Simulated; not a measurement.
Consider the substitution at a C–N bond: `CSCCN` + H₂S → `CSCCS` + NH₃.

Gas-phase electronic energies from the program, PBE0-D4/def2-TZVP geometries. CCSD(T)/CBS adds triple-zeta CCSD(T) − MP2 to the extrapolated MP2 energy (def2 sets, frozen cores). This one scheme is used for every species. Each species was taken in one conformer, which may not be the lowest.

```json
{"species": "`CSCCN`", "HF/def2-SVP energy (Eh)": "-570.55773"}
{"species": "H₂S", "HF/def2-SVP energy (Eh)": "-398.56703"}
{"species": "`CSCCS`", "HF/def2-SVP energy (Eh)": "-912.97463"}
{"species": "NH₃", "HF/def2-SVP energy (Eh)": "-56.14875"}
```

Work out ΔE.

ΔE = (-912.97463) + (-56.14875) − (-570.55773) − (-398.56703) = 0.00138 Eh = +3.6 kJ/mol. CCSD(T)/CBS gives -25.5 kJ/mol.

What do rigid-rotor, harmonic-oscillator terms from PBE0-D4/def2-TZVP frequencies (298.15 K, 1 bar) make of the CCSD(T)/CBS value? (An estimate is asked.)

The calculation gave: ΔZPE = +3.3 kJ/mol, ΔH = -21.6 kJ/mol, ΔS = -3 J/(mol·K), ΔG = -20.8 kJ/mol. Modes under 50 cm⁻¹ make the entropy rough.

Largest T1 diagnostic among the species: 0.010.

From BLYP to BHLYP (50 % exact exchange), in def2-TZVPP and without D4, ΔE moves by +3.2 kJ/mol. Leaving LDA and LC-ωPBE aside and taking each functional with its dispersion term where it has one, the values, not all of them listed here, spread over 8.1 kJ/mol, from revPBE-D4 to CAM-B3LYP-D4.

Wall times of runs on species here (3 to 14 atoms): revPBE-D4/def2-TZVPP single point (4 runs), 0.15 to 2.5 s each; PBE0-D4/def2-TZVP vibrational analysis (4 runs), 2.9 s to 3.2 min each. They ran on 2 to 4 threads of various AMD EPYC and Arm Neoverse processors (where recorded). Some hosts were shared, so the times are rough. The program was a development build.
